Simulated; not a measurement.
The structure below was handed to an optimiser as a first guess. H3Si (intended: SMILES [SiH3]), bond Si1-H4 stretched by 0.5 A.

```xyz
4

Si     0.0721     0.0972     0.2807
H     -0.5362     1.3777    -0.0346
H      1.4750    -0.0141    -0.0724
H     -1.0108    -1.4609    -0.1737
```
Charge 0, spin multiplicity 2.

Q: Where does a relaxation with frozen-core CCSD(T)/def2-TZVP, unrestricted as run take it?

A: After 7 energy evaluations the energy has fallen by 26.2 kcal/mol and the intended bonds are there. Against the start: Newly counted as bonds: Si1–H4 (1.95 → 1.48 Å). The end point (C3v): minimum.

Final geometry:
```xyz
4

Si    -0.0027    -0.0130     0.3351
H     -0.6040     1.2801    -0.0671
H      1.4088    -0.1104    -0.1048
H     -0.8021    -1.1567    -0.1632
```

At the end point <S²> of the reference = 0.75. Bonds are judged by distance (1.2 times the sum of covalent radii, 1.32 for bridging hydrogen, 1.5 where pieces are held stiffly; atoms across a flat four-ring of two O, N, S or halogen bridges, and doubly bridged s-block atoms, are not joined).

The first relaxation and Hessian took roughly 30 core-seconds.
